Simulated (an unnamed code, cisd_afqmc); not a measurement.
System: SiO, charge 0, singlet. SiO (SMILES [Si-]#[O+]).
B3LYP-D3(BJ)/def2-TZVP minimum from the unnamed code:
```
Si
O 1 1.5131
```
Charge 0, spin multiplicity 1.

Atomisation energy term by term, kcal/mol (programs: unnamed code, cisd_afqmc). UHF or UKS for unpaired electrons; spin-orbit terms are left out. Cores are frozen in correlated methods. Rows without X2C or -DK are non-relativistic. AFQMC/CISD: phaseless, guided by CISD from CCSD amplitudes; bars are statistical, one sigma. Outlying blocks are dropped, and bars are widened where a walk drifts. Over all cases where full CI ran beside it in this data, AFQMC minus full CI had a median of +0.1 mEh and passed +0.4 mEh in a tenth of the cases. CBS(X,Y): correlation extrapolated as X^-3, Hartree-Fock from the larger set (Q,5: extrapolated as (X+1)exp(-9√X)). A bracket is a step between two methods taken in the basis named. 'core' is core correlation in cc-pwCVTZ (1s frozen past Ne), 'X2C' scalar relativity in cc-pVTZ-DK, both at CCSD(T). The T1 diagnostic of OSi ([O+]#[Si-], singlet) reaches 0.030 in the sets run.

```csv
term,basis,kcal/mol
Hartree-Fock,"CBS(cc-pV(Q+d)Z,cc-pV(5+d)Z)",111.03
CCSD correlation,"CBS(cc-pV(Q+d)Z,cc-pV(5+d)Z)",72.30
(T),"CBS(cc-pV(Q+d)Z,cc-pV(5+d)Z)",8.48
CCSDT(Q) - CCSD(T),cc-pV(Q+d)Z,0.38
CCSDTQ - CCSDT(Q),cc-pV(D+d)Z,-0.25
core correlation,cc-pwCVTZ,0.78
scalar relativity,"X2C, cc-pVTZ-DK",-0.26
minus zero-point energy,"B3LYP-D3(BJ)/def2-TZVP, harmonic",-1.80
sum: D0,,190.7
```

The step beyond CCSD(T) by other levels: CCSDTQ in cc-pV(D+d)Z 0.83; AFQMC/CISD in cc-pV(D+d)Z 0.91 ± 0.25; CCSDT(Q) in cc-pV(D+d)Z 1.08; AFQMC/CISD in cc-pV(T+d)Z 0.34 ± 0.20; CCSDT(Q) in cc-pV(T+d)Z 0.49; AFQMC/CISD in cc-pV(Q+d)Z 0.03 ± 0.18 kcal/mol.
